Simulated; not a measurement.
Input (B3LYP-D3(BJ)/def2-TZVP):

Input:
```yaml
crystal:
  periodic: [false, false, false]
  atoms:
    - {symbol: C, position_ang: [-0.00991791, -0.00345342, 0.76094014]}
    - {symbol: C, position_ang: [-0.01389375, 0.01041886, -0.76037460]}
    - {symbol: H, position_ang: [-0.00178976, 1.01122370, 1.15291392]}
    - {symbol: H, position_ang: [-0.89424197, -0.50971958, 1.14154205]}
    - {symbol: H, position_ang: [0.86919557, -0.52209038, 1.13700534]}
    - {symbol: H, position_ang: [-0.01957940, -1.00419823, -1.15239670]}
    - {symbol: H, position_ang: [-0.89429273, 0.52697076, -1.13631665]}
    - {symbol: H, position_ang: [0.86921523, 0.51884038, -1.14099824]}
basis:
  gaussian:
    orbitals: def2-TZVP
hamiltonian:
  xc: b3lyp
  dispersion: d3bj
relax: {f_tol: 0.002, max_steps: 150}
```

End of the output:

```
mean field: 0.23 GiB planned
mean field -2173.20959216 eV, -79.8639794574 hartree, gradient 1.7e-5 eV, S^2 0.000000; 0 other end points of the search recorded, 0 dependent functions left out
the calculation of the forces begins
reference -2173.20982174 eV, -79.8639878944 hartree; 9, 9 occupied and 89, 89 virtual orbitals, 624 factors
relax step   3: F+E_penalty+E_count = -2173.35692809 eV  Δ(F+E_penalty+E_count) = -2.648e-4 eV  max|allowed force component| = 2.068e-2 eV/Å  Δτ_max = 0.0024 Å  (27 SCF iters, accepted)
these checks for a lower state are left out or cut short: starts, cluster_reference, orbital_swaps, neighbouring_geometries, increment
integrals: 0.02 GiB planned
624 factors; their error is unknown
mean field: 0.23 GiB planned
mean field evaluation 32: about -2173.2096 eV, gradient 4.8e-3 eV
mean field -2173.20960420 eV, -79.8639799000 hartree, gradient 1.7e-5 eV, S^2 0.000000; 0 other end points of the search recorded, 0 dependent functions left out
the calculation of the forces begins
reference -2173.20983373 eV, -79.8639883349 hartree; 9, 9 occupied and 89, 89 virtual orbitals, 624 factors
relax step   4: F+E_penalty+E_count = -2173.35694092 eV  Δ(F+E_penalty+E_count) = -1.283e-5 eV  max|allowed force component| = 2.485e-4 eV/Å  Δτ_max = 0.0003 Å  (27 SCF iters, accepted)
integrals: 0.02 GiB planned
624 factors; their error is unknown
mean field: 0.23 GiB planned
mean field -2173.20960420 eV, -79.8639799000 hartree, gradient 1.7e-5 eV, S^2 0.000000; 1 other end points of the search recorded, 0 dependent functions left out
the calculation of the forces begins
reference -2173.20983373 eV, -79.8639883349 hartree; 9, 9 occupied and 89, 89 virtual orbitals, 624 factors
Total energy: -2173.35717045 eV, -79.8694028595 hartree
Atom 0 at    -0.009937    -0.003406     0.763358 Å, force     0.000005    -0.000001    -0.000168 eV/Å
Atom 1 at    -0.013889     0.010404    -0.762780 Å, force    -0.000002     0.000006     0.000182 eV/Å
Atom 2 at    -0.002859     1.010077     1.169531 Å, force    -0.000044    -0.000248     0.000153 eV/Å
Atom 3 at    -0.892778    -0.510318     1.158081 Å, force     0.000232     0.000080     0.000165 eV/Å
Atom 4 at     0.868911    -0.520755     1.153425 Å, force    -0.000189     0.000157     0.000165 eV/Å
Atom 5 at    -0.020723    -1.003081    -1.168953 Å, force    -0.000041     0.000246    -0.000157 eV/Å
Atom 6 at    -0.892860     0.527542    -1.152846 Å, force     0.000227    -0.000083    -0.000174 eV/Å
Atom 7 at     0.868831     0.517529    -1.157501 Å, force    -0.000188    -0.000157    -0.000166 eV/Å
Dipole moment:    -0.000000     0.000000    -0.000000 e Å
```
